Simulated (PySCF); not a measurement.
Gas-phase reaction: 3 (CH3)2SiCl2 + SiCl4 ⇌ 4 SiH3Cl + 3 t-C2H2Cl2

Computed with PySCF (xtb for GFN2) and rigid-rotor harmonic-oscillator thermochemistry at 1 bar. † marks an energy on the PBE0/def2-TZVP geometry and frequencies; other levels use their own. All species are closed-shell singlets.

GFN2-xTB gives ΔH°(298 K) = 698 kJ.

**Question.** What do PBE/def2-SVP, ωB97M-V/def2-TZVP†, PBE/def2-TZVP† give?

**Answer.** PBE/def2-SVP: 1416 kJ; ωB97M-V/def2-TZVP†: 1530 kJ; PBE/def2-TZVP†: 1419 kJ. For scale, ΔH°(298 K) is 698 kJ at this level, 1530 kJ at ωB97M-V/def2-TZVP†, and runs from 698 to 1555 kJ over the 19 levels computed († marks an energy on the PBE0/def2-TZVP geometry).
